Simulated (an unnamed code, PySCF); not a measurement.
Wanted: the gas-phase enthalpy of formation of CC1=CC[SiH2]C1 [3-methyl-2,5-dihydro-1H-silole] at 298 K. Reaction (SMILES): CC1=CC[SiH2]C1 [3-methyl-2,5-dihydro-1H-silole] + 5 C (CH4) + [SiH4] (SiH4) → C=C (C2H4) [ethene] + 3 CC (C2H6) [ethane] + 2 C[SiH3]; bond separation energy.

Structures are relaxed separately at B3LYP-D3(BJ)/def2-TZVP in the unnamed code, one conformer each, not searched for the lowest. Valence correlation only, unless marked. UHF or UKS for open shells. No spin-orbit coupling. Non-relativistic. CBS marks a two-point X^-3 extrapolation of the correlation energy; Hartree-Fock from the larger set. The bracket is a focal-point correction in the basis named. Thermal terms are rigid-rotor harmonic-oscillator values from B3LYP-D3(BJ) frequencies (unnamed code or PySCF) at 298.15 K and 1 atm. 1 Eh = 627.5095 kcal/mol. PBE is always shown; the other two functionals were drawn at random. The atomisation route leaves out scalar relativity and anharmonic zero-point terms, the atoms' spin-orbit terms, and in the frozen-core level the core correlation. Atomic data: G2/97 table in ASE, which holds older values for B and Si.

Tabulated enthalpies of formation of the partners: C (CH4) -17.8 kcal/mol, ATcT 1.112; C=C (C2H4) 12.6 kcal/mol, ATcT 1.112; CC (C2H6) -20.0 kcal/mol, ATcT 1.112; C[SiH3] -7.0 kcal/mol, G2/97 table; [SiH4] (SiH4) 8.2 kcal/mol, G2/97 table. G2/97 and CRC values are older and not checked against later work.

```csv
level,computed ΔH of the reaction (kcal/mol),ΔHf by atomisation and measured atoms (kcal/mol)
PBE/def2-TZVPD (unnamed code),13.0,-11.8
PBE0-D4/def2-TZVPD (unnamed code + dftd4),13.7,-4.5
wB97X-V/def2-TZVPD (unnamed code),11.9,4.3
"RI-MP2/CBS(cc-pV(T+d)Z,cc-pV(Q+d)Z)+[CCSD(T)-MP2]/cc-pV(T+d)Z (unnamed code)",13.2,7.4
```

Derive ΔHf from the reaction at each level, and compare how far the levels part by the two routes.


The partners sum to 19.4 kcal/mol (products minus other reactants), so ΔHf = (19.4 - ΔH):
- PBE/def2-TZVPD: 6.4
- PBE0-D4/def2-TZVPD: 5.7
- wB97X-V/def2-TZVPD: 7.5
- RI-MP2/CBS(cc-pV(T+d)Z,cc-pV(Q+d)Z)+[CCSD(T)-MP2]/cc-pV(T+d)Z: 6.2
All levels span 1.8 kcal/mol by the reaction and 19.2 by atomisation; without PBE they span 1.8 and 11.9. The target has no sound value in the tables used.
